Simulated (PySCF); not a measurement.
# C2H6O (SMILES CCO), step by step, part 2 of 3

PySCF 2.14.0. The steps go on from the part before.

## (3) Vibrational wavenumbers at HF/CRENBL (density fitting, core potential) (run 2)

job.py

```python
from pyscf import gto, scf, symm
from pyscf.hessian import thermo

molecule = gto.M(
    atom='''
C   -0.850544   0.667601  -0.735899
C   -0.039372  -0.523100  -0.227312
O    0.849409  -0.159828   0.842453
H   -1.470166   0.372953  -1.582945
H   -0.189239   1.470739  -1.053797
H   -1.512110   1.057432   0.039275
H    0.603053  -0.912284  -1.008513
H   -0.700333  -1.328645   0.095062
H    0.390119   0.154917   1.616074
''',
    basis='crenbl',
    verbose=4,
    ecp={'C': 'crenbl', 'O': 'crenbl'},
    max_memory=1860,
)

hf = scf.RHF(molecule)
hf = hf.density_fit()
hf.kernel()

e_final = hf.e_tot
print(f'total energy: {e_final:.8f} hartree')
hess = hf.Hessian().kernel()
modes = thermo.harmonic_analysis(molecule, hess)
thermo.dump_normal_mode(molecule, modes)
symm.geom.TOLERANCE = 1e-3  # for the symmetry number
th = thermo.thermo(hf, modes['freq_au'], 298.15, 101325)
thermo.dump_thermo(molecule, th)
```

On the command line:

```console
$ OMP_NUM_THREADS=1 python job.py
```

The program printed:

```text
PySCF version 2.14.0

[INPUT] num. atoms = 9
[INPUT] num. electrons = 20
[INPUT] charge = 0
[INPUT] spin (= nelec alpha-beta = 2S) = 0
[INPUT] symmetry False subgroup None
[INPUT] Mole.unit = angstrom
[INPUT] Symbol           X                Y                Z      unit          X                Y                Z       unit  Magmom
[INPUT]  1 C     -0.850544000000   0.667601000000  -0.735899000000 AA   -1.607295216892   1.261583050486  -1.390647565341 Bohr   0.0
[INPUT]  2 C     -0.039372000000  -0.523100000000  -0.227312000000 AA   -0.074402296976  -0.988515735760  -0.429557424827 Bohr   0.0
[INPUT]  3 O      0.849409000000  -0.159828000000   0.842453000000 AA    1.605150377741  -0.302031147037   1.592005442818 Bohr   0.0
[INPUT]  4 H     -1.470166000000   0.372953000000  -1.582945000000 AA   -2.778211097647   0.704779027335  -2.991332520250 Bohr   0.0
[INPUT]  5 H     -0.189239000000   1.470739000000  -1.053797000000 AA   -0.357609882087   2.779293910717  -1.991387720888 Bohr   0.0
[INPUT]  6 H     -1.512110000000   1.057432000000   0.039275000000 AA   -2.857473770216   1.998256875351   0.074218993542 Bohr   0.0
[INPUT]  7 H      0.603053000000  -0.912284000000  -1.008513000000 AA    1.139605008597  -1.723966907823  -1.905813363063 Bohr   0.0
[INPUT]  8 H     -0.700333000000  -1.328645000000   0.095062000000 AA   -1.323437565995  -2.510775166773   0.179641144853 Bohr   0.0
[INPUT]  9 H      0.390119000000   0.154917000000   1.616074000000 AA    0.737218065989   0.292750702039   3.053937257030 Bohr   0.0

nuclear repulsion = 48.9717829701986
number of shells = 48
number of NR pGTOs = 72
number of NR cGTOs = 72
basis = crenbl
ecp = {'C': 'crenbl', 'O': 'crenbl'}

******** <class 'pyscf.df.df_jk.DFRHF'> ********
method = DFRHF
initial guess = minao
damping factor = 0
level_shift factor = 0
DIIS = <class 'pyscf.scf.diis.CDIIS'>
diis_start_cycle = 1
diis_space = 8
diis_damp = 0
SCF conv_tol = 1e-09
SCF conv_tol_grad = None
SCF max_cycles = 50
direct_scf = False
Set gradient conv threshold to 3.16228e-05
Initial guess from minao.
******** <class 'pyscf.df.df.DF'> ********
auxbasis = None
ETB for C: l = 0, exps = 0.17432 * 2^n , n = 0..5
ETB for C: l = 1, exps = 0.21174301405241214 * 2^n , n = 0..5
ETB for C: l = 2, exps = 0.2572 * 2^n , n = 0..5
ETB for O: l = 0, exps = 0.3956 * 2^n , n = 0..5
ETB for O: l = 1, exps = 0.4331206760245925 * 2^n , n = 0..5
ETB for O: l = 2, exps = 0.4742 * 2^n , n = 0..5
ETB for H: l = 0, exps = 0.2466 * 2^n , n = 0..6

WARN: Even tempered Gaussians are generated as DF auxbasis for  C O H

init E= -21.7094797047052
  HOMO = -0.365274426602988  LUMO = 0.0979882976605913  gap/eV = 12.60602
cycle= 1 E= -30.0790609628231  delta_E= -8.37  |g|= 0.586  |ddm|=  2.3
  HOMO = -0.37727119471678  LUMO = 0.163178740163421  gap/eV = 14.70639
cycle= 2 E= -30.1213822501355  delta_E= -0.0423  |g|= 0.28  |ddm|= 0.64
  HOMO = -0.448247087388569  LUMO = 0.164241939882011  gap/eV = 16.66668
cycle= 3 E= -30.1343918653333  delta_E= -0.013  |g|= 0.0593  |ddm|= 0.277
  HOMO = -0.438223993060232  LUMO = 0.168918220917427  gap/eV = 16.52118
cycle= 4 E= -30.1351662281474  delta_E= -0.000774  |g|= 0.00766  |ddm|= 0.0509
  HOMO = -0.440615153626624  LUMO = 0.169089739877801  gap/eV = 16.59092
cycle= 5 E= -30.135194872183  delta_E= -2.86e-05  |g|= 0.00234  |ddm|= 0.0229
  HOMO = -0.440345063545568  LUMO = 0.169228832122085  gap/eV = 16.58735
cycle= 6 E= -30.1351969986627  delta_E= -2.13e-06  |g|= 0.000581  |ddm|= 0.00519
  HOMO = -0.440564121099953  LUMO = 0.169201124941348  gap/eV = 16.59256
cycle= 7 E= -30.1351972136034  delta_E= -2.15e-07  |g|= 8.53e-05  |ddm|= 0.00249
  HOMO = -0.440571179099815  LUMO = 0.169201953659607  gap/eV = 16.59277
cycle= 8 E= -30.1351972183862  delta_E= -4.78e-09  |g|= 1.52e-05  |ddm|= 0.00029
  HOMO = -0.440573441904774  LUMO = 0.169201110760862  gap/eV = 16.59281
cycle= 9 E= -30.1351972185418  delta_E= -1.56e-10  |g|= 4.19e-06  |ddm|= 5.22e-05
  HOMO = -0.440572792197628  LUMO = 0.169201161165064  gap/eV = 16.59279
Extra cycle  E= -30.1351972185507  delta_E= -8.94e-12  |g|= 1.8e-06  |ddm|= 7.83e-06
converged SCF energy = -30.1351972185507
total energy: -30.13519722 hartree
Mode                                 0                   1                   2
Irrep
Freq [cm^-1]                      265.9979            311.3529            445.5206
Reduced mass [au]                   1.0846              1.1091              2.8007
Force const [Dyne/A]                0.0452              0.0633              0.3275
Char temp [K]                     382.7118            447.9674            641.0049
Normal mode                   x     y     z       x     y     z       x     y     z
       0   C                -0.00 -0.00 -0.00   -0.00 -0.00 -0.03    0.09 -0.02  0.09
       1   C                 0.04  0.02 -0.04   -0.03  0.01  0.04   -0.01 -0.11 -0.04
       2   O                -0.03 -0.00  0.03    0.03  0.05 -0.02   -0.08  0.11 -0.07
       3   H                -0.41 -0.14  0.34    0.09 -0.02 -0.10   -0.00  0.24  0.07
       4   H                -0.05 -0.15 -0.49    0.03 -0.01  0.03    0.22 -0.08  0.22
       5   H                 0.38  0.27  0.18   -0.08  0.01 -0.11    0.20 -0.04  0.20
       6   H                 0.09  0.08 -0.03   -0.08 -0.05  0.03    0.01 -0.12 -0.01
       7   H                 0.07 -0.03 -0.11   -0.04  0.04  0.10    0.01 -0.11  0.01
       8   H                -0.10 -0.22  0.08    0.04 -0.84  0.35   -0.16 -0.07 -0.04
Mode                                 3                   4                   5
Irrep
Freq [cm^-1]                      872.4900            944.1218           1133.4797
Reduced mass [au]                   1.0849              2.5122              1.4582
Force const [Dyne/A]                0.4866              1.3193              1.1038
Char temp [K]                    1255.3188           1358.3811           1630.8249
Normal mode                   x     y     z       x     y     z       x     y     z
       0   C                -0.03 -0.01  0.02    0.10 -0.06  0.09   -0.04  0.09  0.04
       1   C                -0.05 -0.02  0.04    0.01  0.11  0.05    0.10 -0.07  0.03
       2   O                 0.01  0.00 -0.01   -0.08 -0.02 -0.09   -0.00 -0.01 -0.02
       3   H                 0.13  0.04 -0.11    0.24 -0.45  0.12    0.13 -0.15 -0.01
       4   H                 0.32 -0.31 -0.01   -0.05 -0.02 -0.10   -0.05  0.04 -0.14
       5   H                -0.06  0.39 -0.21   -0.08 -0.04 -0.07   -0.22  0.28 -0.20
       6   H                 0.06  0.47 -0.12   -0.07  0.14 -0.03   -0.15 -0.16 -0.13
       7   H                 0.27 -0.36 -0.17   -0.06  0.12 -0.06    0.12 -0.02  0.23
       8   H                 0.12  0.05  0.04    0.01 -0.02 -0.05   -0.47 -0.09 -0.26
Mode                                 6                   7                   8
Irrep
Freq [cm^-1]                     1151.8807           1222.9032           1387.3279
Reduced mass [au]                   2.5094              1.6981              1.3935
Force const [Dyne/A]                1.9617              1.4962              1.5802
Char temp [K]                    1657.2999           1759.4854           1996.0559
Normal mode                   x     y     z       x     y     z       x     y     z
       0   C                 0.02 -0.06  0.05   -0.05 -0.09 -0.03    0.07  0.01 -0.08
       1   C                -0.09  0.04 -0.13    0.07  0.12  0.03   -0.07 -0.00  0.09
       2   O                 0.08  0.03  0.09   -0.02 -0.04 -0.02    0.03 -0.01 -0.01
       3   H                 0.11 -0.13  0.01   -0.10  0.33 -0.12   -0.17  0.03  0.09
       4   H                 0.11 -0.16  0.00    0.25 -0.23  0.21   -0.16  0.24  0.04
       5   H                -0.02  0.02 -0.04    0.17  0.06  0.09    0.11 -0.29  0.11
       6   H                -0.28  0.01 -0.26   -0.10 -0.04 -0.02   -0.20  0.35 -0.18
       7   H                -0.11  0.12  0.01    0.16  0.17  0.33    0.23 -0.24  0.10
       8   H                -0.31 -0.02 -0.10   -0.18 -0.04 -0.12   -0.32 -0.06 -0.18
Mode                                 9                  10                  11
Irrep
Freq [cm^-1]                     1471.8596           1535.2697           1553.8414
Reduced mass [au]                   1.1627              1.2350              1.2795
Force const [Dyne/A]                1.4841              1.7151              1.8202
Char temp [K]                    2117.6782           2208.9113           2235.6319
Normal mode                   x     y     z       x     y     z       x     y     z
       0   C                -0.02 -0.02 -0.00   -0.01  0.06  0.01    0.07 -0.08  0.06
       1   C                -0.02  0.01  0.07   -0.08  0.04 -0.06   -0.04  0.03 -0.03
       2   O                 0.06  0.00 -0.03    0.01 -0.02 -0.01    0.00 -0.01 -0.00
       3   H                -0.06  0.06  0.00    0.08 -0.28  0.07   -0.08  0.46 -0.03
       4   H                 0.05 -0.05  0.08    0.17 -0.11 -0.00   -0.39  0.19 -0.23
       5   H                -0.00  0.07 -0.02   -0.02 -0.17  0.10   -0.18  0.24 -0.30
       6   H                 0.32  0.06  0.34    0.39 -0.15  0.42    0.16 -0.06  0.18
       7   H                -0.38  0.09 -0.44    0.36 -0.17  0.31    0.17 -0.06  0.15
       8   H                -0.43 -0.09 -0.27   -0.12 -0.03 -0.08   -0.02 -0.01 -0.02
Mode                                12                  13                  14
Irrep
Freq [cm^-1]                     1617.2554           1625.8037           1651.2885
Reduced mass [au]                   1.0469              1.0487              1.0918
Force const [Dyne/A]                1.6133              1.6332              1.7541
Char temp [K]                    2326.8704           2339.1695           2375.8365
Normal mode                   x     y     z       x     y     z       x     y     z
       0   C                -0.05 -0.00  0.03    0.01  0.04  0.03   -0.00 -0.01 -0.01
       1   C                -0.02 -0.00  0.02    0.02 -0.02  0.01   -0.00 -0.07 -0.03
       2   O                 0.01  0.00 -0.00   -0.00 -0.00 -0.00   -0.01 -0.00 -0.00
       3   H                 0.53  0.11 -0.43   -0.10  0.29 -0.00    0.03 -0.08 -0.00
       4   H                -0.22  0.01 -0.37    0.21 -0.34 -0.49   -0.05  0.08  0.11
       5   H                 0.37 -0.04  0.37   -0.35 -0.51 -0.02    0.08  0.13 -0.00
       6   H                 0.01  0.04  0.02    0.03  0.17 -0.05    0.34  0.55 -0.04
       7   H                 0.00 -0.04 -0.02   -0.12  0.12  0.07   -0.25  0.37  0.49
       8   H                -0.05 -0.01 -0.03   -0.01 -0.01 -0.00    0.01 -0.01  0.01
Mode                                15                  16                  17
Irrep
Freq [cm^-1]                     3108.0884           3128.0688           3177.3348
Reduced mass [au]                   1.0410              1.0688              1.0995
Force const [Dyne/A]                5.9247              6.1618              6.5401
Char temp [K]                    4471.8472           4500.5945           4571.4773
Normal mode                   x     y     z       x     y     z       x     y     z
       0   C                 0.04 -0.03  0.01    0.00 -0.02  0.00   -0.02  0.02  0.08
       1   C                -0.01 -0.02  0.00    0.03  0.06 -0.01    0.02 -0.00 -0.02
       2   O                 0.00  0.00 -0.00    0.00 -0.00  0.00   -0.00 -0.00 -0.00
       3   H                -0.30 -0.15 -0.42   -0.05 -0.02 -0.07   -0.35 -0.17 -0.46
       4   H                 0.25  0.29 -0.12    0.15  0.17 -0.07    0.16  0.20 -0.05
       5   H                -0.39  0.23  0.47   -0.12  0.06  0.14    0.39 -0.22 -0.45
       6   H                -0.04  0.02  0.05    0.15 -0.07 -0.17   -0.15  0.09  0.18
       7   H                 0.17  0.21 -0.09   -0.53 -0.64  0.27   -0.04 -0.06  0.02
       8   H                -0.00 -0.00  0.00    0.00  0.00 -0.00    0.00  0.00 -0.01
Mode                                18                  19                  20
Irrep
Freq [cm^-1]                     3206.0511           3227.0650           4012.1795
Reduced mass [au]                   1.0993              1.1003              1.0673
Force const [Dyne/A]                6.6571              6.7509             10.1232
Char temp [K]                    4612.7938           4643.0280           5772.6330
Normal mode                   x     y     z       x     y     z       x     y     z
       0   C                -0.06 -0.05 -0.01   -0.03 -0.01  0.02    0.00 -0.00 -0.00
       1   C                 0.01 -0.01 -0.02   -0.05  0.01  0.06   -0.00  0.00  0.00
       2   O                -0.00  0.00  0.00    0.00 -0.00 -0.00   -0.03  0.02  0.05
       3   H                 0.28  0.13  0.40   -0.01 -0.00 -0.00   -0.00  0.00 -0.00
       4   H                 0.45  0.54 -0.22    0.19  0.23 -0.09    0.00  0.00 -0.00
       5   H                 0.03 -0.04 -0.06    0.13 -0.08 -0.16    0.00 -0.00  0.00
       6   H                -0.18  0.11  0.22    0.50 -0.30 -0.60    0.01 -0.00 -0.01
       7   H                 0.03  0.04 -0.02    0.14  0.18 -0.07    0.00  0.00 -0.00
       8   H                 0.00 -0.00 -0.00   -0.02  0.00  0.01    0.45 -0.32 -0.79
temperature 298.1500 [K]
pressure 101325.00 [Pa]
Rotational constants [GHz] 34.19021 9.09072 8.01423
Symmetry number 1
Zero-point energy (ZPE) 0.08440 [Eh]   221603.310 [J/mol]
                           tot       elec      trans        rot        vib
Entropy [J/mol/K]       268.047      0.000    156.514     93.651     17.882
Cv [J/mol/K]             53.745      0.000     12.472     12.472     28.801
Cp [J/mol/K]             62.059      0.000     20.786     12.472     28.801
Internal energy [J/mol]                      3718.434   3718.434 225098.507
Internal energy [Eh]   -30.04663  -30.13520
Enthalpy [J/mol]                             6197.391   3718.434 225098.507
Enthalpy [Eh]          -30.04568
Gibbs free energy [J/mol]                  -40467.301 -24203.590 219767.111
Gibbs free energy [Eh] -30.07612
```

It took 11 s on 1 thread of Arm Neoverse V2, shared host; peak memory 0.29 GiB.

[end of part 2 of 3]
